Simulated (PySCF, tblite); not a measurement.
# C4H6: changes of charge, electronic excitations, EPR parameters

What do calculations give for the changes of charge, electronic excitations, EPR parameters of C4H6 (`C=C1CC1`)?

Computed with tblite 0.8.0 and PySCF 2.14.0 and routines of our own; the level stands in each step. Atoms count from 0.

## Step 1: The starting structure

10 atoms, charge 0, multiplicity 1; geometry from: start built from the parent or by distance geometry.

## Step 2: Relaxing the molecule with GFN2-xTB

The job: settings as JSON, then the geometry in Å.

```
{"job": {"kind": "relax", "xc": "GFN2-xTB", "basis": "xTB"}, "charge": 0, "multiplicity": 1}
C      1.620100    -0.460600    -0.035100
C      0.304400    -0.111600    -0.029800
C     -1.114100    -0.458900    -0.017800
C     -0.694500     1.000800     0.038700
H      2.378700     0.302300     0.022300
H      1.835700    -1.530600    -0.100500
H     -1.502300    -0.961800     0.852500
H     -1.447100    -0.879700    -0.984500
H     -0.698500     1.616400    -0.857700
H     -0.664700     1.493000     1.066900
```

Started as:

```
$ OMP_NUM_THREADS=1 python redox_run.py task.json out
```

One launch serves the whole session: the jobs run in the order shown.

The log of the run:

```text
step      E/eV     max force
  0    -313.91629    3.264
  1    -314.06299    3.145
  2    -314.16649    0.747
  3    -314.20233    0.685
  4    -314.21619    0.319
  5    -314.22571    0.322
  6    -314.23706    0.297
  7    -314.24256    0.254
  8    -314.24490    0.131
  9    -314.24596    0.104
 10    -314.24674    0.083
 11    -314.24724    0.060
 12    -314.24746    0.036
 13    -314.24755    0.033
 14    -314.24761    0.030
 15    -314.24767    0.031
 16    -314.24773    0.034
 17    -314.24778    0.027
 18    -314.24782    0.017
 19    -314.24785    0.019
 20    -314.24789    0.018
 21    -314.24793    0.022
 22    -314.24796    0.019
 23    -314.24798    0.014
 24    -314.24799    0.011
 25    -314.24800    0.008
```

The steps of the relaxation:

```tsv
step	energy from step 0 (eV)	largest force (eV/Å)
0	0.0000	3.2639
1	-0.1467	3.1450
2	-0.2502	0.7472
3	-0.2860	0.6847
4	-0.2999	0.3190
5	-0.3094	0.3222
6	-0.3208	0.2974
7	-0.3263	0.2541
8	-0.3286	0.1314
9	-0.3297	0.1041
10	-0.3304	0.0827
11	-0.3309	0.0602
12	-0.3312	0.0357
13	-0.3313	0.0326
14	-0.3313	0.0296
15	-0.3314	0.0313
16	-0.3314	0.0343
17	-0.3315	0.0266
18	-0.3315	0.0170
19	-0.3316	0.0187
20	-0.3316	0.0185
21	-0.3316	0.0224
22	-0.3317	0.0194
23	-0.3317	0.0145
24	-0.3317	0.0112
25	-0.3317	0.0078
```

Close pairs (by a distance rule), those that changed most:

```tsv
bond	before (Å)	after (Å)	change (Å)
C3–H9	1.140	1.081	-0.059
C0–C1	1.361	1.307	-0.054
C1–C3	1.497	1.464	-0.033
C2–H7	1.106	1.081	-0.025
C0–H5	1.093	1.078	-0.015
C3–H8	1.087	1.081	-0.006
C2–H6	1.078	1.081	+0.003
C1–C2	1.460	1.464	+0.003
```

The next job starts from the end point, and lists it.

## Step 3: Harmonic vibrations with GFN2-xTB

The job: settings as JSON, then the geometry in Å.

```
{"job": {"kind": "ir", "xc": "GFN2-xTB", "basis": "xTB"}, "charge": 0, "multiplicity": 1}
C      1.603151    -0.476823    -0.032811
C      0.350496    -0.103888    -0.010392
C     -1.066141    -0.471090    -0.034754
C     -0.631140     0.980131     0.056275
H      2.408043     0.239524     0.012659
H      1.884117    -1.515940    -0.097988
H     -1.497818    -0.934619     0.841196
H     -1.497376    -0.820830    -0.962190
H     -0.766199     1.611958    -0.810631
H     -0.769367     1.500886     0.993581
```

The log of the run:

```text
mode    cm-1     km/mol
  1     306.5      0.02
  2     337.6      0.02
  3     620.3      0.01
  4     773.5      0.43
  5     820.4      0.00
  6     882.5     25.93
  7     934.7      0.00
  8     947.9      5.08
  9    1040.8      0.12
 10    1056.0      3.78
 11    1058.2      1.23
 12    1112.8     20.79
 13    1130.5      0.00
 14    1170.0      0.65
 15    1418.1      0.39
 16    1423.5      0.18
 17    1453.9      1.99
 18    1897.5     33.25
 19    3063.4      0.25
 20    3067.3     20.46
 21    3071.6     36.71
 22    3079.9     25.33
 23    3081.2     56.43
 24    3095.6     46.07
ZPE 220.374  H(298)-E 234.022  G(298)-E 153.726 kJ/mol  S 269.31 J/(mol K)
```

The strongest bands and the atoms that carry them (share of the mass-weighted mode):

```tsv
cm⁻¹	km/mol	atoms
882	25.9	H5 37 %, H4 37 %, C0 22 %
1113	20.8	C1 37 %, C2 13 %, H5 13 %, C3 13 %
1898	33.2	C1 66 %, C0 27 %
3067	20.5	H9 39 %, H8 32 %, H7 14 %
3072	36.7	H6 37 %, H7 35 %, H8 12 %, H9 11 %
3080	25.3	H4 50 %, H5 46 %
3081	56.4	H7 26 %, H6 24 %, H9 21 %, H8 19 %
3096	46.1	H5 47 %, H4 43 %
```

## Step 4: Optimising the geometry at PBE0-D3(BJ)/def2-SVP

The job, as its differences from that of step 3:

```diff
@@ -1,2 +1,2 @@
-{"job": {"kind": "ir", "xc": "GFN2-xTB", "basis": "xTB"}, "charge": 0, "multiplicity": 1}
+{"job": {"xc": "PBE0", "basis": "def2-SVP", "d3": "d3bj", "grid": 1, "kind": "geom"}, "charge": 0, "multiplicity": 1}
 C      1.603151    -0.476823    -0.032811
```

The log of the run:

```text
step   0  E = -155.66359015  max force = 0.020409
step   1  E = -155.66487465  max force = 0.002480
step   2  E = -155.66488364  max force = 0.000098
optimisation converged
```

It took 11 s on 1 thread of Arm Neoverse N1, shared host.

The steps of the relaxation:

```tsv
step	energy from step 0 (eV)	largest force component (eV/Å)
0	0.0000	1.0495
1	-0.0350	0.1275
2	-0.0352	0.0050
```

Distances of close pairs at the start and the end, largest changes first:

```tsv
bond	before (Å)	after (Å)	change (Å)
C0–C1	1.307	1.323	+0.016
C0–H5	1.078	1.094	+0.016
C0–H4	1.078	1.094	+0.016
C2–H7	1.081	1.096	+0.015
C2–H6	1.081	1.096	+0.015
C3–H9	1.081	1.096	+0.015
C3–H8	1.081	1.096	+0.015
C2–C3	1.518	1.527	+0.009
```

The final coordinates are the input of the step that follows.

```tsv
at the end point	value
point group (found at 0.08 Å tolerance)	C2v
rotational constants (GHz, main isotopes)	19.628, 6.867, 5.462
dipole moment (D)	0.39
```

## Step 5: Harmonic vibrations (C₄H₆): PBE0-D3(BJ)/def2-SVP

The job: settings as JSON, then the geometry in Å.

```
{"job": {"xc": "PBE0", "basis": "def2-SVP", "d3": "d3bj", "grid": 2, "kind": "hessian"}, "charge": 0, "multiplicity": 1}
C      1.614362    -0.478342    -0.033249
C      0.346347    -0.101119    -0.010573
C     -1.066903    -0.476816    -0.034208
C     -0.631499     0.984250     0.056001
H      2.424410     0.255513     0.012435
H      1.889509    -1.535140    -0.098559
H     -1.503711    -0.939196     0.858034
H     -1.503140    -0.825729    -0.976911
H     -0.774541     1.618687    -0.825900
H     -0.775109     1.505722     1.008968
```

The log of the run:

```text
coarse grid: 8064 points
cycle   1  E = -155.6185450268  dE =  4.521e-01  |g| = 2.694e-01  |ddm| = 3.213e+00
cycle   2  E = -155.6219525538  dE = -3.408e-03  |g| = 2.581e-01  |ddm| = 6.589e-01
cycle   3  E = -155.6407569117  dE = -1.880e-02  |g| = 1.505e-02  |ddm| = 3.269e-01
cycle   4  E = -155.6407999378  dE = -4.303e-05  |g| = 7.999e-03  |ddm| = 2.533e-02
cycle   5  E = -155.6408131507  dE = -1.321e-05  |g| = 3.389e-03  |ddm| = 1.122e-02
cycle   6  E = -155.6408157688  dE = -2.618e-06  |g| = 7.480e-04  |ddm| = 3.516e-03
final grid: 77064 points
cycle   7  E = -155.6648798156  dE = -1.553e-05  |g| = 5.400e-03  |ddm| = 2.473e-02
cycle   8  E = -155.6648798210  dE = -5.384e-09  |g| = 5.489e-03  |ddm| = 1.215e-02
cycle   9  E = -155.6648881966  dE = -8.376e-06  |g| = 2.029e-04  |ddm| = 6.308e-03
cycle  10  E = -155.6648882002  dE = -3.604e-09  |g| = 1.585e-04  |ddm| = 3.427e-04
cycle  11  E = -155.6648882065  dE = -6.318e-09  |g| = 2.631e-05  |ddm| = 1.515e-04
cycle  12  E = -155.6648882066  dE = -1.718e-10  |g| = 9.901e-06  |ddm| = 4.184e-05
cycle  13  E = -155.6648882067  dE = -2.376e-11  |g| = 5.792e-07  |ddm| = 1.033e-05
converged SCF energy = -155.6648882067

mode    cm-1
  1     303.9
  2     358.2
  3     609.1
  4     752.8
  5     777.7
  6     915.6
  7     919.7
  8     945.5
  9    1036.9
 10    1072.3
 11    1080.7
 12    1104.0
 13    1150.4
 14    1159.2
 15    1413.4
 16    1413.8
 17    1463.0
 18    1885.7
 19    3127.8
 20    3129.2
 21    3154.5
 22    3215.9
 23    3224.9
 24    3253.9
ZPE 224.110  H(298)-E 237.752  G(298)-E 157.447 kJ/mol  S 269.35 J/(mol K)
```

Run time: 2.3 min. Hardware: 1 thread of Arm Neoverse N1, shared host; peak memory 1.3 GiB.

Zero-point energy 224.11 kJ/mol (xTB gave 220.37).

## Step 6: Single point (C4H6): wB97X-D3(BJ)/ma-def2-TZVP

Geometry: PBE0-D3(BJ)/def2-SVP.

The job, as its differences from that of step 5:

```diff
@@ -1,2 +1,2 @@
-{"job": {"xc": "PBE0", "basis": "def2-SVP", "d3": "d3bj", "grid": 2, "kind": "hessian"}, "charge": 0, "multiplicity": 1}
+{"job": {"kind": "sp", "xc": "wB97X", "basis": "ma-def2-TZVP", "d3": "d3bj", "grid": 2}, "charge": 0, "multiplicity": 1}
 C      1.614362    -0.478342    -0.033249
```

The log of the run:

```text
coarse grid: 8064 points
cycle   1  E = -156.1001038281  dE =  6.857e-01  |g| = 2.011e-01  |ddm| = 2.303e+00
cycle   2  E = -156.1120904761  dE = -1.199e-02  |g| = 8.297e-02  |ddm| = 4.120e-01
cycle   3  E = -156.1136357853  dE = -1.545e-03  |g| = 3.576e-02  |ddm| = 1.048e-01
cycle   4  E = -156.1139738002  dE = -3.380e-04  |g| = 9.417e-03  |ddm| = 4.680e-02
cycle   5  E = -156.1139954259  dE = -2.163e-05  |g| = 2.724e-03  |ddm| = 1.300e-02
cycle   6  E = -156.1139979028  dE = -2.477e-06  |g| = 7.646e-04  |ddm| = 5.999e-03
final grid: 77064 points
cycle   7  E = -156.1011360877  dE = -2.928e-05  |g| = 2.248e-03  |ddm| = 5.704e-02
cycle   8  E = -156.1011368686  dE = -7.808e-07  |g| = 1.561e-03  |ddm| = 5.448e-03
cycle   9  E = -156.1011374202  dE = -5.516e-07  |g| = 2.946e-04  |ddm| = 1.432e-03
cycle  10  E = -156.1011374392  dE = -1.903e-08  |g| = 1.572e-04  |ddm| = 5.590e-04
cycle  11  E = -156.1011374452  dE = -6.009e-09  |g| = 1.307e-05  |ddm| = 1.824e-04
converged SCF energy = -156.1011374452
```

Wall time 15 s (1 thread of Arm Neoverse N1, shared host); peak memory 0.6 GiB.

Orbitals, density, ELF and potential are computed afterwards from the orbital file.

Frontier orbitals at wB97X/ma-def2-TZVP, with the share of their density that lies nearest to each atom:

```tsv
orbital	energy (eV)	lies on
HOMO	-9.81	C0, C1 about 38 % each
LUMO	1.38	H4, H5 about 39 % each
```

ELF in a plane through or near 6 of the atoms.

Ten even steps from ' ' (0.00) to '@' (1.00):
```
                                                        
                                                        
                                                        
                                                        
            --==::            ......                    
        ::##@@@@%%==      ::::--====--..                
        ##@@@@@@@@##..  ..++**++++**++--..              
        ##@@@@@@@@%%--::==%%%%..==--++==..              
        ==%%@@@@@@##++++++%%@@--%%--**==..              
          ::**##..====%%::==##**##%%%%**::              
          ::**##..--==##....******%%##**::              
        ==%%@@@@@@##++++++%%@@::**--**==..              
        ##@@@@@@@@%%--::==%%%%::==--++==..              
        ##@@@@@@@@##..  ..++**++++**++--..              
        ::##@@@@%%==      ::::--====--..                
            --==::            ......                    
                                                        
                                                        
                                                        
                                                        
```
The map spans 9.7 Å across and 7.8 Å up, centred on the molecule. Atoms in the plane (x, y in Å): C0 (-1.7, 0.0), C1 (-0.4, 0.0), C2 (0.9, -0.8), C3 (0.9, 0.8), H4 (-2.2, 0.9), H5 (-2.2, -0.9).

log10 of the density (e/Å³) in the same plane.

Ten even steps from '0' (-4.0) to '9' (1.5):
```
0000000000000000000000000000
0000000000000001111000000000
0000000100001122222110000000
0000011111111223333211000000
0000123333222344444322100000
0011334444434455655433110000
0012345665545566766543210000
0012456776666677976643210000
0012456777667778976643210000
0012456789778877776543210000
0012456789778877776543210000
0012456777667778976643210000
0012456776666677976543210000
0012345665545566766543210000
0011334444434455655433110000
0001123333222344444322100000
0000011111111223333221000000
0000000000001122222110000000
0000000000000001111000000000
0000000000000000000000000000
```
The map spans 9.7 Å across and 7.8 Å up, centred on the molecule. Atoms in the plane (x, y in Å): C0 (-1.7, 0.0), C1 (-0.4, 0.0), C2 (0.9, -0.8), C3 (0.9, 0.8), H4 (-2.2, 0.9), H5 (-2.2, -0.9).

On the surface of density 0.002 e/bohr³ the electrostatic potential runs from -0.73 V near C0 to 0.80 V near H6.

## Step 7: Single point (C₄H₆+ (doublet)): wB97X-D3(BJ)/ma-def2-TZVP

Geometry: PBE0-D3(BJ)/def2-SVP, that of another charge or spin state.

The job, as its differences from that of step 6:

```diff
@@ -1,2 +1,2 @@
-{"job": {"kind": "sp", "xc": "wB97X", "basis": "ma-def2-TZVP", "d3": "d3bj", "grid": 2}, "charge": 0, "multiplicity": 1}
+{"job": {"kind": "sp", "xc": "wB97X", "basis": "ma-def2-TZVP", "d3": "d3bj", "grid": 2}, "charge": 1, "multiplicity": 2}
 C      1.614362    -0.478342    -0.033249
```

The log of the run:

```text
final grid: 77064 points
cycle   1  E = -155.7212551479  dE = -3.150e-02  |g| = 2.144e-01  |ddm| = 5.320e-01
cycle   2  E = -155.7314067195  dE = -1.015e-02  |g| = 1.610e-01  |ddm| = 3.151e-01
cycle   3  E = -155.7439707586  dE = -1.256e-02  |g| = 1.240e-02  |ddm| = 1.309e-01
cycle   4  E = -155.7440899123  dE = -1.192e-04  |g| = 4.797e-03  |ddm| = 1.358e-02
cycle   5  E = -155.7441278239  dE = -3.791e-05  |g| = 1.236e-03  |ddm| = 1.284e-02
cycle   6  E = -155.7441323407  dE = -4.517e-06  |g| = 2.841e-04  |ddm| = 3.375e-03
cycle   7  E = -155.7441324824  dE = -1.418e-07  |g| = 1.192e-04  |ddm| = 9.973e-04
cycle   8  E = -155.7441324943  dE = -1.183e-08  |g| = 3.719e-05  |ddm| = 2.314e-04
cycle   9  E = -155.7441324961  dE = -1.823e-09  |g| = 1.201e-05  |ddm| = 8.667e-05
converged SCF energy = -155.7441324961
```

Wall time 20 s (1 thread of Arm Neoverse N1, shared host); peak memory 0.65 GiB.

## Step 8: Relaxing the molecule with GFN2-xTB

This step treats C₄H₆+ (doublet), labelled `[CH2][C+]1CC1` (the label fixes atoms and charge, not where charge and spin sit).

The job: settings as JSON, then the geometry in Å.

```
{"job": {"kind": "relax", "xc": "GFN2-xTB", "basis": "xTB"}, "charge": 1, "multiplicity": 2}
C      1.630600    -0.484500    -0.038500
C      0.335600    -0.092500    -0.033600
C     -1.049500    -0.484400    -0.031000
C     -0.634000     0.998900     0.035400
H      2.421200     0.251700     0.023800
H      1.878500    -1.536900    -0.107300
H     -1.503300    -0.933400     0.847000
H     -1.491700    -0.816700    -0.971900
H     -0.765500     1.611800    -0.827100
H     -0.784500     1.503000     1.014300
```

The log of the run:

```text
step      E/eV     max force
  0    -299.82494    2.494
  1    -300.05258    1.901
  2    -292.75869   62.381
  3    -300.15236    0.957
  4    -300.17657    0.505
  5    -300.19865    0.608
  6    -300.20456    0.569
  7    -300.21308    0.132
  8    -300.21401    0.068
  9    -300.21434    0.091
 10    -300.21463    0.064
 11    -300.21520    0.084
 12    -300.21641    0.262
 13    -300.22002    0.870
 14    -300.22351    1.639
 15    -300.23333    1.454
 16    -300.25903    1.118
 17    -300.28672    0.689
 18    -300.29865    0.325
 19    -300.30639    0.316
 20    -300.31164    0.217
 21    -300.31628    0.170
 22    -300.31722    0.139
 23    -300.31843    0.072
 24    -300.31890    0.090
 25    -300.31949    0.126
 26    -300.31993    0.105
 27    -300.32026    0.052
 28    -300.32042    0.039
 29    -300.32052    0.044
 30    -300.32058    0.031
 31    -300.32062    0.014
 32    -300.32064    0.011
 33    -300.32065    0.018
 34    -300.32067    0.016
 35    -300.32067    0.007
```

Along the way: (not every step is listed) (the energy doesn't fall at every step)

```tsv
step	energy from step 0 (eV)	largest force (eV/Å)
0	0.0000	2.4936
1	-0.2276	1.9009
2	7.0663	62.3814
3	-0.3274	0.9565
4	-0.3516	0.5047
5	-0.3737	0.6083
6	-0.3796	0.5694
7	-0.3881	0.1321
8	-0.3891	0.0682
10	-0.3897	0.0639
12	-0.3915	0.2624
14	-0.3986	1.6388
16	-0.4341	1.1179
18	-0.4737	0.3248
20	-0.4867	0.2169
22	-0.4923	0.1385
24	-0.4940	0.0899
26	-0.4950	0.1055
28	-0.4955	0.0388
30	-0.4956	0.0308
31	-0.4957	0.0145
32	-0.4957	0.0114
33	-0.4957	0.0176
34	-0.4957	0.0158
35	-0.4957	0.0075
```

Close pairs (by a distance rule), those that changed most:

```tsv
bond	before (Å)	after (Å)	change (Å)
C2–C3	1.542	1.482	-0.060
C1–C2	1.439	1.491	+0.052
C0–C1	1.353	1.302	-0.051
C1–C3	1.462	1.492	+0.030
C3–H9	1.111	1.087	-0.024
C3–H8	1.066	1.083	+0.017
C0–H4	1.082	1.089	+0.007
C0–H5	1.083	1.089	+0.005
```

The next job starts from the end point, and lists it.

## Step 9: Vibrational analysis with GFN2-xTB

The job: settings as JSON, then the geometry in Å.

```
{"job": {"kind": "ir", "xc": "GFN2-xTB", "basis": "xTB"}, "charge": 1, "multiplicity": 2}
C      1.592334    -0.472521    -0.033976
C      0.344188    -0.102689    -0.015187
C     -1.108172    -0.439854     0.011849
C     -0.682780     0.979228    -0.001352
H      2.396823     0.116324     0.403422
H      1.936202    -1.400368    -0.487821
H     -1.478958    -0.892302     0.923494
H     -1.481961    -0.902543    -0.897961
H     -0.770383     1.568197    -0.906120
H     -0.709803     1.563665     0.914635
```

The log of the run:

```text
mode    cm-1     km/mol
  1     238.1      6.28
  2     304.2      4.17
  3     522.5      0.02
  4     661.0     35.10
  5     715.2     11.29
  6     754.9      0.86
  7     791.7     12.12
  8     859.8     65.07
  9     896.8      0.07
 10     906.7     70.73
 11    1038.0     28.02
 12    1039.1     14.31
 13    1095.9      0.83
 14    1171.3     11.89
 15    1242.1    120.86
 16    1330.8     47.71
 17    1396.8      2.67
 18    1680.6     17.39
 19    2952.4     83.87
 20    2968.1    184.56
 21    3006.1     25.66
 22    3007.8     60.48
 23    3060.5      9.54
 24    3070.0     20.42
ZPE 207.615  H(298)-E 222.381  G(298)-E 138.535 kJ/mol  S 281.22 J/(mol K)
```

The strongest bands and the atoms that carry them (share of the mass-weighted mode):

```tsv
cm⁻¹	km/mol	atoms
661	35.1	C2 22 %, C3 22 %, C1 15 %, H9 10 %
860	65.1	H4 17 %, H5 17 %, C0 12 %, C1 12 %
907	70.7	H4 21 %, H5 20 %, C1 15 %, C0 13 %
1242	120.9	H4 38 %, H5 38 %, C0 13 %
1331	47.7	H8 23 %, H6 23 %, H7 23 %, H9 23 %
2952	83.9	H4 47 %, H5 43 %
2968	184.6	H5 48 %, H4 44 %
3008	60.5	H9 73 %, H7 17 %
```

## Step 10: Relaxing the molecule at PBE0-D3(BJ)/def2-SVP

This step treats C₄H₆+ (doublet), labelled `[CH2][C+]1CC1` (the label fixes atoms and charge, not where charge and spin sit).

The job, as its differences from that of step 9:

```diff
@@ -1,2 +1,2 @@
-{"job": {"kind": "ir", "xc": "GFN2-xTB", "basis": "xTB"}, "charge": 1, "multiplicity": 2}
+{"job": {"xc": "PBE0", "basis": "def2-SVP", "d3": "d3bj", "grid": 1, "kind": "geom"}, "charge": 1, "multiplicity": 2}
 C      1.592334    -0.472521    -0.033976
```

The log of the run:

```text
step   0  E = -155.32051819  max force = 0.051402
step   1  E = -155.32422550  max force = 0.007480
step   2  E = -155.32477464  max force = 0.002018
step   3  E = -155.32478954  max force = 0.001504
step   4  E = -155.32479572  max force = 0.000588
step   5  E = -155.32479807  max force = 0.000120
optimisation converged
```

Wall time 35 s (1 thread of Arm Neoverse N1, shared host).

Step by step:

```tsv
step	energy from step 0 (eV)	largest force component (eV/Å)
0	0.0000	2.6432
1	-0.1009	0.3846
2	-0.1158	0.1038
3	-0.1162	0.0773
4	-0.1164	0.0302
5	-0.1165	0.0062
```

Close pairs (by a distance rule), those that changed most:

```tsv
bond	before (Å)	after (Å)	change (Å)
C0–C1	1.302	1.354	+0.052
C1–C3	1.492	1.472	-0.020
C1–C2	1.491	1.472	-0.019
C3–H9	1.087	1.102	+0.015
C2–H7	1.087	1.102	+0.015
C3–H8	1.083	1.098	+0.014
C2–H6	1.083	1.098	+0.014
C2–C3	1.482	1.494	+0.012
```

The next job starts from the end point, and lists it.

```tsv
at the end point	value
point group (found at 0.08 Å tolerance)	C2
rotational constants (GHz, main isotopes)	19.892, 6.638, 5.406
⟨S²⟩	0.762
```

## Step 11: Harmonic vibrations (C₄H₆+ (doublet), [CH2][C+]1CC1): PBE0-D3(BJ)/def2-SVP

The job: settings as JSON, then the geometry in Å.

```
{"job": {"xc": "PBE0", "basis": "def2-SVP", "d3": "d3bj", "grid": 2, "kind": "hessian"}, "charge": 1, "multiplicity": 2}
C      1.621008    -0.476853    -0.034561
C      0.322848    -0.091272    -0.014591
C     -1.104767    -0.447580     0.029607
C     -0.681857     0.984199    -0.021423
H      2.394608     0.111028     0.481793
H      1.933391    -1.387533    -0.567223
H     -1.468553    -0.883913     0.968681
H     -1.483156    -0.936208    -0.882647
H     -0.776184     1.556323    -0.953287
H     -0.708083     1.592205     0.897178
```

The log of the run:

```text
coarse grid: 8064 points
cycle   1  E = -155.2816931667  dE =  7.496e-01  |g| = 1.697e-01  |ddm| = 2.233e+00
cycle   2  E = -155.2803171359  dE =  1.376e-03  |g| = 1.981e-01  |ddm| = 5.050e-01
cycle   3  E = -155.3008746774  dE = -2.056e-02  |g| = 2.004e-02  |ddm| = 2.260e-01
cycle   4  E = -155.3011600138  dE = -2.853e-04  |g| = 9.263e-03  |ddm| = 3.425e-02
cycle   5  E = -155.3012169605  dE = -5.695e-05  |g| = 4.598e-03  |ddm| = 1.452e-02
cycle   6  E = -155.3012350748  dE = -1.811e-05  |g| = 2.283e-03  |ddm| = 7.282e-03
cycle   7  E = -155.3012404651  dE = -5.390e-06  |g| = 7.160e-04  |ddm| = 3.875e-03
final grid: 77064 points
cycle   8  E = -155.3247806631  dE = -1.632e-05  |g| = 3.066e-03  |ddm| = 1.212e-02
cycle   9  E = -155.3247817694  dE = -1.106e-06  |g| = 2.960e-03  |ddm| = 5.656e-03
cycle  10  E = -155.3247863521  dE = -4.583e-06  |g| = 3.569e-04  |ddm| = 2.723e-03
cycle  11  E = -155.3247864498  dE = -9.766e-08  |g| = 1.667e-04  |ddm| = 5.269e-04
cycle  12  E = -155.3247865158  dE = -6.601e-08  |g| = 7.579e-05  |ddm| = 5.133e-04
cycle  13  E = -155.3247865318  dE = -1.603e-08  |g| = 4.289e-05  |ddm| = 3.200e-04
cycle  14  E = -155.3247865342  dE = -2.364e-09  |g| = 1.018e-05  |ddm| = 1.201e-04
cycle  15  E = -155.3247865343  dE = -1.224e-10  |g| = 1.626e-06  |ddm| = 2.761e-05
cycle  16  E = -155.3247865343  dE = -3.297e-12  |g| = 7.145e-07  |ddm| = 5.042e-06
converged SCF energy = -155.3247865343

mode    cm-1
  1     240.5
  2     292.6
  3     524.4
  4     660.2
  5     723.6
  6     799.1
  7     842.1
  8     864.7
  9     984.9
 10    1025.5
 11    1056.0
 12    1076.4
 13    1097.3
 14    1167.6
 15    1363.1
 16    1365.0
 17    1406.4
 18    1531.5
 19    3092.8
 20    3099.2
 21    3113.3
 22    3207.8
 23    3214.4
 24    3226.1
ZPE 215.176  H(298)-E 229.763  G(298)-E 146.069 kJ/mol  S 280.71 J/(mol K)
```

It took 4.8 min on 1 thread of Arm Neoverse N1, shared host; peak memory 1.5 GiB.

Zero-point energy 215.18 kJ/mol (xTB gave 207.62).

(Part 1 of 2 ends here.)
